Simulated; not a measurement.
A nudged elastic band was laid between two geometries of CH3 + H5NSi (11 atoms, charge 0, multiplicity 2).

The calculation used UKS PBE-D4/def2-mTZVP.

```json
{
 "movable images": "5",
 "climbing image": "yes",
 "spring": "5.0 eV/Å²",
 "optimiser": "quadratic models (default)",
 "start path": "through a guess of the saddle point",
 "force threshold": "0.05 eV/Å",
 "iteration limit": "60",
 "end points": "relaxed"
}
```

Initial state:

```xyz
11
Properties=species:S:1:pos:R:3
H -0.060 -0.127 -0.841
N 0.745 0.507 -0.863
Si 1.170 1.316 0.620
C -1.774 -1.623 -0.181
H 1.492 0.092 -1.419
H -0.077 1.948 1.158
H 2.188 2.366 0.302
H 1.746 0.468 1.727
H -2.346 -1.329 -1.058
H -1.173 -2.529 -0.203
H -1.911 -1.089 0.758
```

Final state:

```xyz
11
Properties=species:S:1:pos:R:3
H -0.991 -0.566 -0.899
N 1.021 0.731 -1.035
Si 1.206 1.314 0.624
C -1.534 -1.323 -0.316
H 1.648 -0.059 -1.266
H -0.103 1.872 1.077
H 2.203 2.440 0.549
H 1.703 0.316 1.634
H -2.463 -1.582 -0.839
H -0.915 -2.223 -0.204
H -1.775 -0.919 0.675
```

Q: Which bonds break or form, and what moves?

A: Bonds broken: H1–N2. Bonds formed: H1–C4. CH3 + H5NSi becomes CH4 + H4NSi.

Q: Give the energies along the band, and the barrier.

A: It converged. The highest image is number 3 of 0 to 6, 0.38 eV above the first end and 0.27 eV above the last; the last end lies 0.11 eV above the first. A vibrational analysis at the climbing image gives one clearly imaginary mode, 1373i cm⁻¹: a first-order saddle point.

```csv
image,path coordinate (Å),energy (eV),H1–N2 (Å),H1–C4 (Å)
0,0.00,0.00,1.03,2.37
1,0.58,0.00,1.03,2.37
2,1.16,0.04,1.03,2.02
3,1.75,0.38,1.30,1.32
4,2.28,0.16,1.87,1.11
5,2.82,0.11,2.26,1.10
6,3.36,0.11,2.40,1.10
```

Q: What is the geometry of the highest image?

A: 
```xyz
11
Properties=species:S:1:pos:R:3:forces:R:3
H -0.504 -0.311 -0.651 -0.01 0.00 0.00
N 0.476 0.499 -0.903 0.01 0.01 0.01
Si 1.073 1.195 0.605 -0.01 0.00 0.00
C -1.339 -1.250 -0.261 0.01 0.00 0.00
H 1.153 -0.126 -1.364 -0.01 0.00 -0.01
H -0.086 1.850 1.285 0.00 0.00 0.00
H 2.099 2.230 0.250 0.00 0.00 0.00
H 1.712 0.247 1.586 0.01 0.00 0.00
H -1.951 -1.419 -1.153 0.00 0.00 0.00
H -0.746 -2.119 0.037 0.00 0.00 0.00
H -1.889 -0.795 0.568 0.00 0.00 0.00
```

Q: What are the harmonic wavenumbers there?

A: 1373i, 28, 95, 114, 389, 486, 520, 587, 660, 720, 820, 891, 923, 939, 969, 1135, 1243, 1391, 1405, 1449, 2108, 2141, 2178, 3000, 3129, 3134, 3380 cm⁻¹.

Run time: 100 s on 2 threads of Arm Neoverse V1, with other jobs on the host, peak memory 0.17 GiB.
